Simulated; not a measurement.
SnS (Pnma, No. 62), treated with r²SCAN+rVV10 (plane waves, PAW).

The run printed, among other lines:

```
Relaxation: its limit of steps is 80 (relax.max_steps)
Crystal: 8 atoms, lattice volume = 200.460 Å³
Basis set: ecut = 560 eV, 6049 PW (Γ), exchange–correlation on 270×96×108 points (27 copies of the dense FFT grid, shifted against one another)
Bands: 48, of which v1, the nominal top of the filled ones, is band 40 counted from 1 (39 counted from 0)
Symmetry: 8 space group operations
Space group: Pnma (ITA 62), of the structure as read, at distance tolerance 5.9e-5 Å
k-points: 75 of 256
Initial density: superposition of atomic densities (chi_scale 0.1, normalization cell, long waves kept (reshape's long-wave potential 0.02 eV rms))
Functional: x = r2scan, c = r2scan + rvv10(b = 11.95, C = 0.0093); τ floored in thin density (d = 2e-4 eV/Å³)
SCF iter   1: F=—  HF=-27771.982948 eV  |F-HF|=—  |Δ(HF+E_count)|=         —  Δρ=2.51e-2  dr2=1.35e0  dr2_τ=2.79e-2
SCF iter   2: F=—  HF=-27772.007461 eV  |F-HF|=—  |Δ(HF+E_count)|=   2.45e-2  Δρ=1.40e-2  dr2=3.58e-1  dr2_τ=4.69e-3
  ...
SCF 1 converged in 8 iterations: F = -27772.090947 eV  dr2 = 1.11e-8
Crystal: 8 atoms, lattice volume = 200.460 Å³
Basis set: ecut = 560 eV, 6057 PW (Γ), exchange–correlation on 270×96×108 points (27 copies of the dense FFT grid, shifted against one another)
  ...
Crystal: 8 atoms, lattice volume = 200.460 Å³
Basis set: ecut = 560 eV, 6041 PW (Γ), exchange–correlation on 270×96×108 points (27 copies of the dense FFT grid, shifted against one another)
SCF 5 converged in 6 iterations: F = -27772.098189 eV  dr2 = 3.73e-9
Crystal: 8 atoms, lattice volume = 200.460 Å³
SCF 6 converged in 6 iterations: F = -27772.098206 eV  dr2 = 1.40e-9
Crystal: 8 atoms, lattice volume = 200.460 Å³
SCF iter   5: F=—  HF=-27772.098209 eV  |F-HF|=—  |Δ(HF+E_count)|=  4.37e-11  Δρ=9.35e-8  dr2=2.70e-11  dr2_τ=6.33e-13
SCF iter   6: F=-27772.098209 eV  HF=-27772.098209 eV  |F-HF|=1.46e-11  |Δ(HF+E_count)|=  1.82e-11  Δρ=3.17e-8  dr2=1.40e-12  dr2_τ=8.10e-14
SCF 7 converged in 6 iterations: F = -27772.098209 eV  dr2 = 1.40e-12
SCF converged after 6 iterations
Free energy (F): -27772.098209 eV
Internal energy: -27772.098209 eV  (E = F + TS)
E sigma→0 (E₀):  -27772.098209 eV
Fermi energy:    8.276256 eV
--- Forces (eV/Å), atoms counted from 1 ---
  atom   1  S     -0.00101028    -0.00000000    -0.00076914
  atom   2  S      0.00101028     0.00000000     0.00076914
  atom   3  S      0.00101028    -0.00000000    -0.00076914
  atom   4  S     -0.00101028     0.00000000     0.00076914
  atom   5  Sn    -0.00055349    -0.00000000    -0.00104368
  atom   6  Sn     0.00055349     0.00000000     0.00104368
  atom   7  Sn     0.00055349    -0.00000000    -0.00104368
  atom   8  Sn    -0.00055349     0.00000000     0.00104368
--- Stress (GPa, compression-positive) ---
       -0.558273      -0.000000      -0.000000
       -0.000000      -0.563593      -0.000000
       -0.000000      -0.000000      -0.554224
  P = ⅓ Tr σ = -0.5587 GPa (-5.587 kbar)
```

Question: Write an input file that could have produced this run (the log leaves some choices open).

Answer: This is not unique; one that fits is 
Input:
```yaml
crystal:
  lattice:
    - [11.249750272, 0.0, 0.0]
    - [0.0, 3.9826567487, 0.0]
    - [0.0, 0.0, 4.4741753032]
  atoms:
    - { symbol: S, position: [0.850149529, 0.25, 0.484784336] }
    - { symbol: S, position: [0.149850471, 0.75, 0.515215664] }
    - { symbol: S, position: [0.649850471, 0.75, 0.984784336] }
    - { symbol: S, position: [0.350149529, 0.25, 0.015215664] }
    - { symbol: Sn, position: [0.1185414227, 0.25, 0.1288609264] }
    - { symbol: Sn, position: [0.8814585773, 0.75, 0.8711390736] }
    - { symbol: Sn, position: [0.3814585773, 0.75, 0.6288609264] }
    - { symbol: Sn, position: [0.6185414227, 0.25, 0.3711390736] }
basis:
  ecutwfc: 560
  ecutrho_ratio: 4
  xc_grid: 3
kpoints:
  mp_grid: { grid: [4, 8, 8] }
hamiltonian:
  xc: r2scan
  dispersion: rvv10
  pseudopotentials: { paw: { folder: ./paw }, kind: paw }
scf:
  occupations: { method: fermi_dirac, width: 0.01 }
output:
  forces: true
  stress: true
  eigenvalues: true
relax:
  f_tol: 0.004
  escape_saddle: false
  max_steps: 80
  cell: { stress_tol: 0.02, fix: [volume] }
```

The cell is one volume of an energy–volume scan, off the minimum.

The PAW data were made under PBE.

Note: the relaxation could not lower the start's symmetry, so the cell can be a saddle point above a distorted one.
